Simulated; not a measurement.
HfO₂ (P2₁/c, No. 14): bulk modulus by level of theory

No measured value is used here.

```
level (code)           value (GPa)  cell (Å³/atom)
---------------------  -----------  --------------
LDA                   188           11.12
PBEsol         (withheld)           11.42
PBE-D4                178           11.65
rVV10                 180           11.95
r²SCAN         (withheld)           11.53
r²SCAN-D4             187           11.47
r²SCAN+rVV10          179           11.42
```

**Question.** Fill in the missing entries.

**Answer.** 
- PBEsol, value (GPa): 183
- r²SCAN, value (GPa): 191

Density-functional levels without +SOC have no spin–orbit coupling. LDA, PBEsol, PBE-D4, rVV10, r²SCAN, r²SCAN-D4, r²SCAN+rVV10: the relaxation could not lower the start's symmetry, so the cell can be a saddle point above a distorted one. Each level is taken at its own relaxed cell. Cutoffs differ between the levels. The program's density-functional and Hartree–Fock values are scalar-relativistic unless marked +SOC, with PAW data made under PBE.
